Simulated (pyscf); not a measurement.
# Substitution at C: bromide (Br⁻) + vinyl chloride (H₂C=CH–Cl) → H₂C=CH–Br + chloride (Cl⁻)

Gas phase, singlet surface, charge -1. Bonds broken: C3–Cl4. Bonds formed: Br1–C3. Single points on ωB97X-D3(BJ)/def2-SVPD structures (PySCF, gas phase).

Transition state (Å):

```xyz
7

Br     0.0762    -2.0365     1.0458
C     -1.1924     0.6385     0.2629
C     -0.7658    -0.5158    -0.2957
Cl    -2.1990    -1.7943    -1.1084
H     -1.9135     0.6663     1.0802
H     -0.8070     1.5780    -0.1411
H     -0.0399    -0.5180    -1.1063
```

One imaginary mode, 526i cm⁻¹; descent along it reached the two sides named, in the forms told below.

```tsv
bond	change	reactant side (Å)	saddle	product side
C3–Cl4	breaks	1.759	2.085	3.4
Br1–C3	forms	3.6	2.196	1.909
```

Electronic energies relative to the separated reactants (kJ/mol):

```csv
level,barrier,reaction energy,reverse barrier
ωB97X-D3(BJ)/def2-TZVPD,145.8,+37.5,108.3
PBE/def2-TZVPD,105.9,+39.1,66.8
r²SCAN/def2-TZVPD,115.5,+41.6,73.9
B3LYP-D3(BJ)/def2-TZVPD,126.6,+38.8,87.8
PBE0-D3(BJ)/def2-TZVPD,125.2,+41.8,83.4
M06-2X/def2-TZVPD,139.6,+45.3,94.3
ωB97M-D3(BJ)/def2-TZVPD,148.6,+41.0,107.6
HF/def2-TZVPD,233.3,+50.5,182.8
```

With ωB97M-D3(BJ)/def2-TZVPD energies and thermal terms (ideal gas, 1 atm, RRHO with modes under 100 cm⁻¹ raised to 100, one conformer, R ln 2 for chiral ones without a mode under 150 cm⁻¹), in kJ/mol:

```tsv
T (K)	ΔH‡	ΔG‡	ΔH	ΔG
298	141.5	172.5	+40.0	+39.7
600	141.9	203.8	+40.4	+39.1
900	141.7	234.7	+40.5	+38.5
1200	141.1	265.8	+40.6	+37.8
```

On the reactant side the descent ends in a bound adduct, 40.2 kJ/mol under the separated species and 186.0 kJ/mol under the saddle at ωB97X-D3(BJ)/def2-TZVPD. On the product side the descent ends in a bound adduct, 46.6 kJ/mol under the separated species and 154.8 kJ/mol under the saddle at ωB97X-D3(BJ)/def2-TZVPD. One saddle was located; it need not be the lowest between these sides. The angle at the attacked C is 94°: a side-on saddle, likely not the lowest. Elements up to Kr have no core potential and no relativistic terms here.
